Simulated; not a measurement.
Program: an electronic-structure code.

Input file:

```yaml
crystal:
  periodic: [false, false, false]
  atoms:
    - { symbol: "N", position_ang: [-0.65688, 0.29479, -0.68514] }
    - { symbol: Al, position_ang: [0.54171, -0.23013, 0.57948] }
    - { symbol: S, position_ang: [1.4883, -2.07674, 0.87437] }
    - { symbol: H, position_ang: [-1.07576, 1.21225, -0.77788] }
    - { symbol: H, position_ang: [-1.02036, -0.29181, -1.42788] }
    - { symbol: H, position_ang: [-0.50688, 0.39479, -0.68514] }
total_charge: -1
basis:
  gaussian: { orbitals: def2-SVP }
hamiltonian:
  xc: pbe0
neb:
  order_check: false
  images: 5
  f_tol: 0.05
  max_iterations: 8
  initial_path: idpp
  final_atoms:
    - { symbol: "N", position_ang: [-0.65688, 0.29479, -0.68514] }
    - { symbol: Al, position_ang: [0.54171, -0.23013, 0.57948] }
    - { symbol: S, position_ang: [1.38812, 0.83124, 2.17637] }
    - { symbol: H, position_ang: [-1.07576, 1.21225, -0.77788] }
    - { symbol: H, position_ang: [-1.02036, -0.29181, -1.42788] }
    - { symbol: H, position_ang: [0.80053, -1.74465, 0.18626] }
```

Launched with:

```bash
$ dft run input.yaml --threads 1 --pin off --max-ram 2048MiB --backend cpu --events-out ev --progress --plain --runs-dir out
```

Question: What happens when this is run, and what is wrong with the input?

Answer: The last atom was typed 0.18 Å from the first. The program accepted the input, but its numbers aren't properties of this system. The calculation hadn't finished when its time ran out.

```
WARN: NEB end point (image 0): max|allowed force component| = 1.957e3 eV/Å (the criterion of neb.relax_end_points is 1.000e-2). That is over neb.f_tol: it is no minimum, so the barrier can be far off. Relax it first
WARN: NEB end point (image 6): max|allowed force component| = 5.907e-1 eV/Å (the criterion of neb.relax_end_points is 1.000e-2). That is over neb.f_tol: it is no minimum, so the barrier can be far off. Relax it first
NEB iter   1: max|band force component| = 9.157e1 eV/Å  barrier→ = 0.0000 eV  barrier← = 263.2565 eV  Δτ_max = 0.1951 Å  (183 SCF iters)
NEB iter   2: max|band force component| = 9.322e0 eV/Å  barrier→ = 0.0000 eV  barrier← = 263.2565 eV  Δτ_max = 0.2000 Å  (158 SCF iters)
NEB iter   3: max|band force component| = 8.047e0 eV/Å  barrier→ = 0.0000 eV  barrier← = 263.2565 eV  Δτ_max = 0.1991 Å  (145 SCF iters)
NEB iter   4: max|band force component| = 3.442e0 eV/Å  barrier→ = 0.0000 eV  barrier← = 263.2565 eV  Δτ_max = 0.1997 Å  (146 SCF iters)
Error: SIGTERM received: run cancelled behind 236 evaluations of the mean field
```

The PBE0/def2-SVP path search behind this (6 atoms in its input) was stopped at its time limit after 90 s of wall time on one thread of Intel Xeon at 2.5 GHz (Skylake/Cascade Lake), with a peak memory of 0.13 GiB. The host was shared, and the program was a development build.
